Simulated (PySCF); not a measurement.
C2H4FNS.
Geometry (GFN2-xTB, Å), atoms numbered from 1 in this order:
```
atom  x, y, z in Å
N1     1.3087   -0.2674   -0.2044
C2     0.2845    0.3954    0.3387
S3     0.4728    1.6315    1.3933
C4    -1.0976   -0.0429   -0.0632
F5    -1.0634   -1.0920   -0.9474
H6     1.1540   -1.0258   -0.8503
H7     2.2481   -0.0029    0.0419
H8    -1.6627   -0.3707    0.8153
H9    -1.6308    0.7808   -0.5492
```

Theory: PBE0/def2-SVPD in PySCF (dipole) on a GFN2-xTB geometry, gas phase.

Masses are those of the commonest isotopes; rigid-rotor values at the optimised geometry. The values belong to one conformer with, in the numbering `[NH2:1][C:2](=[S:3])[CH2:4][F:5]`, H–N1–C2–S3 180° and 0°, N1–C2–C4–F5 0°.

Give the principal moments of inertia and the rotational constants in MHz.

Ia = 56.89, Ib = 201.79, Ic = 255.46 u·Å²; 505379 MHz·u·Å²/I gives A = 8884, B = 2504, C = 1978 MHz.

Classify the top.

An asymmetric top; Ray's κ = -0.848.

What does the inertial defect say?

Not planar: Δ = Ic − Ia − Ib = -3.21 u·Å². For a rigid frame Δ = −2 Σ m c², so Σ m c² = 1.61 u·Å² lies off the ab plane, practically all of it from hydrogen. The atom farthest from that plane is 0.90 Å away.

Predict some low-J microwave lines.

The dipole components are |μa| = 2.29 D, |μb| = 1.78 D, |μc| = 0.00 D; the mirror of this Cs structure is the ab plane, so μc vanishes by symmetry and there are no c-type lines. Intensities carry the squares of the components, which stand as 1.00 : 0.60 (a : b). Some of the stronger lines:

```
type  branch         J(Ka,Kc)    MHz  lower level (cm⁻¹)
   a       Q  1(1,0) ← 1(1,1)    526               0.362
   a       Q  2(1,1) ← 2(1,2)   1579               0.644
   b       R  2(0,2) ← 1(1,1)   2555               0.362
   a       R  1(0,1) ← 0(0,0)   4483               0.000
   b       Q  1(1,0) ← 1(0,1)   6906               0.150
   b       Q  2(1,1) ← 2(0,2)   7463               0.448
   a       R  2(1,2) ← 1(1,1)   8439               0.362
   a       R  2(1,1) ← 1(1,0)   9492               0.380
   b       R  2(1,2) ← 1(0,1)  14819               0.150
   b       Q  2(2,0) ← 2(1,1)  19169               0.696
   b       Q  2(2,1) ← 2(1,2)  20717               0.644
   b       R  2(2,1) ← 1(1,0)  28630               0.380
   b       R  2(2,0) ← 1(1,1)  29187               0.362
```

Estimate the classical rotational partition function at 25 K, 298.15 K and 500 K.

Point group Cs, symmetry number σ = 1; q = (√π/σ)·√((kT/h)³/(ABC)), k/h = 20836.6 MHz/K: 3180 at 25 K, 131000 at 298.15 K, 284000 at 500 K.

No GFN2-xTB frequencies stand behind this structure, so it isn't proved a minimum. Constants of a rigid frame at the computed geometry: no zero-point averaging, no centrifugal distortion. Quadrupole hyperfine structure (14N) is left out.

On an Arm Neoverse V1 with one thread, shared host with 32 logical CPUs at a one-minute load of 19, this took 12 s wall (grids of density and orbitals included) and 0.59 GiB of memory at its peak. This is the PBE0/def2-SVPD job that gave the dipole, with the excitations it also computed.
